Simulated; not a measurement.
## Other spins and charges of H$_{2}$Ge–GeH, doublet at one geometry

Geometry (PBE0/def2-TZVP stationary point for this spin, not checked as a minimum):

```yaml
atoms:
  - { symbol: Ge, position_ang: [0.0000, 0.0132, 1.1812] }
  - { symbol: Ge, position_ang: [0.0000, -0.0343, -1.2234] }
  - { symbol: H, position_ang: [0.0000, 1.2193, 2.1518] }
  - { symbol: H, position_ang: [0.0000, -1.2552, 2.0686] }
  - { symbol: H, position_ang: [0.0000, 1.5605, -1.1845] }
```

Basis cc-pVDZ. Only valence electrons are correlated (noble-gas cores and the filled d shells of p-block atoms frozen). Prefix R: restricted or restricted open-shell reference; prefix U: unrestricted. No spin–orbit coupling is included, and no scalar relativity.

Gaps are energies of the second state less the first, at fixed atoms, for a selection of the levels run; each method lands on the state that its own search finds for that charge and spin.

For open shells CISD is restricted-active-space CI with the open shells as a complete middle space.

Removing an electron, to the triplet: 8.509 eV at UCCSDT(Q).

| level | gap (eV) | error (meV) |
| --- | --- | --- |
| UHF | 7.782 | -727 |
| UMP2 | 8.449 | -60 |
| CISD | 8.384 | -125 |
| UCCSD | 8.501 | -8 |
| UCCSDT | 8.508 | -1 |
| r2SCAN | 8.763 | 254 |
| PBE0 | 8.769 | 260 |
| wB97M-V | 8.809 | 300 |
| B2PLYP | 8.703 | 194 |
| RPA-PBE | 8.695 | 186 |

Quartet less doublet: 2.334 eV at UCCSDT(Q).

```csv
level,gap (eV),error (meV)
UHF,1.713,-621
UMP2,2.244,-90
CISD,2.202,-132
UCCSD(T),2.327,-7
BCCD(T),2.342,8
PBE,2.552,218
PBE0,2.425,91
B3LYP,2.671,337
wB97M-V,2.509,175
B2PLYP,2.552,218
```

In so small a basis the reference is far from its limit while semilocal and hybrid functionals are nearer theirs (RPA and double hybrids share part of the reference's basis error), so the functionals' errors here hold much of the reference's basis and frozen-core error, which can add to them or hide them.

Full CI isn't at hand for all of this; UCCSDT(Q) serves as the reference, and is uncertain by the last step of the cluster series or more. The frozen core follows each run's orbitals, which can shift R against U totals by a few meV for light atoms and by up to 0.1 eV past Ca.

Timing: 98 timed runs behind this (inputs of 5 atoms) took 1.9 to 85 s of wall time each (median 8.3 s), on one thread of Arm Neoverse V2. Among them: PBE/cc-pVDZ (6 runs), 3.1 to 18 s each; PBE0/cc-pVDZ (7 runs), 2.2 to 15 s each; B2PLYP/cc-pVDZ (6 runs), 4.3 to 11 s each; r2SCAN/cc-pVDZ (6 runs), 11 to 38 s each; CCSD(T)/cc-pVDZ (11 runs), 5.5 to 28 s each; CCSDT(Q)/cc-pVDZ (12 runs), 11 to 85 s each. Launch command: `dft run in.yaml --threads 1 --pin off --events-out ev --progress --plain --max-ram 2393MiB`. Each time covers all that its run computed. The hosts were shared with other jobs. The program was a development build.
